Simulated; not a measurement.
Results of G0W0@PBE (hard PAW, contour deformation) for zinc-blende AlN (metastable phase).

The same calculation (at the measured cell, 10.503 Å³/atom) with different numerical settings; throughout: k mesh 2×2×2:

```json
[
 {"run": "1", "response cutoff (eV)": "100", "empty bands": "88", "quasiparticle gap on the mesh (eV)": "3.542", "quasiparticle gap at Γ (eV)": "5.056", "rough time": "3 core-s"},
 {"run": "2", "response cutoff (eV)": "150", "empty bands": "161", "quasiparticle gap on the mesh (eV)": "3.736", "quasiparticle gap at Γ (eV)": "5.174", "rough time": "5 core-s"},
 {"run": "3", "response cutoff (eV)": "200", "empty bands": "248", "quasiparticle gap on the mesh (eV)": "3.837", "quasiparticle gap at Γ (eV)": "5.224", "rough time": "6 core-s"},
 {"run": "4", "response cutoff (eV)": "250", "empty bands": "346", "quasiparticle gap on the mesh (eV)": "3.902", "quasiparticle gap at Γ (eV)": "5.247", "rough time": "10 core-s"},
 {"run": "5", "response cutoff (eV)": "300", "empty bands": "455", "quasiparticle gap on the mesh (eV)": "3.948", "quasiparticle gap at Γ (eV)": "5.264", "rough time": "20 core-s"},
 {"run": "6", "response cutoff (eV)": "400", "empty bands": "701", "quasiparticle gap on the mesh (eV)": "3.995", "quasiparticle gap at Γ (eV)": "5.280", "rough time": "40 core-s"},
 {"run": "7", "response cutoff (eV)": "500", "empty bands": "980", "quasiparticle gap on the mesh (eV)": "…", "quasiparticle gap at Γ (eV)": "…", "rough time": "70 core-s"}
]
```

Task: Some entries are withheld; supply them.

Result: 
- 7, quasiparticle gap on the mesh (eV): 4.017
- 7, quasiparticle gap at Γ (eV): 5.288

In the column quasiparticle gap on the mesh (eV) the first row differs from the last by -0.475 and the next to last by -0.022.

The last row is no converged limit: the k mesh stays fixed at 2×2×2, which is too coarse for absolute gaps. The rows show only how the gaps change with response cutoff and empty bands, raised together.

The program is a quantum-chemistry and plane-wave code.
